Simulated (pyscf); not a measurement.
O=Si(Cl)–Cl (SMILES O=[Si](Cl)Cl) + H₂O (SMILES O) -> HO–Si(OH)(Cl)–Cl (SMILES O[Si](O)(Cl)Cl), an addition across a multiple bond or ene-type step (singlet surface; H–O broken, H–O, O–Si formed). Structures and frequencies: ωB97X-D3(BJ)/def2-SVP in PySCF. Correlated levels are frozen-core, on RHF or UHF. ΔMP2 is the change of the MP2 total energy from the triple- to the quadruple-zeta basis. Energies in eV from the separated reactants.

Small-basis levels: PySCF, no dispersion term, spherical d functions. 

Question: In single points B3LYP/LANL2DZ puts the saddle at -0.69 eV and the reaction energy at -3.08 eV. Should these be trusted to within a few kcal/mol? Compare with CCSD(T)/def2-TZVPP + ΔMP2(QZVPP).

Answer: CCSD(T)/def2-TZVPP + ΔMP2(QZVPP) gives ΔE‡ = -0.83 eV and ΔE = -3.20 eV. B3LYP/LANL2DZ lies 0.14 eV over it in the barrier and 0.12 eV over it in the reaction energy, so against a line of 0.13 eV the reaction energy holds and the barrier falls just outside: both agree to roughly a few kcal/mol on this step, which says nothing of other steps. CCSD(T)/def2-TZVPP + ΔMP2(QZVPP) has limits of its own. On the reactant side the descent ends in an adduct with a O–Si contact, 1.11 eV under the separated species and 0.17 eV under the saddle at ωB97X-D3(BJ)/def2-TZVP. At CCSD(T) the saddle lies under the separated reactants, which points to a path from their complex (located at ωB97X-D3(BJ) alone). What is counted as formed (O–Si) is already present as a longer contact in the reactant adduct; forming that adduct is a step of its own. At ωB97X-D3(BJ)/def2-TZVP the barrier from the zero used here is -0.94 eV. One saddle was located; it need not be the lowest between these sides. The CCSD(T) − MP2 part came from the unnamed code, without density fitting, on the same reference.
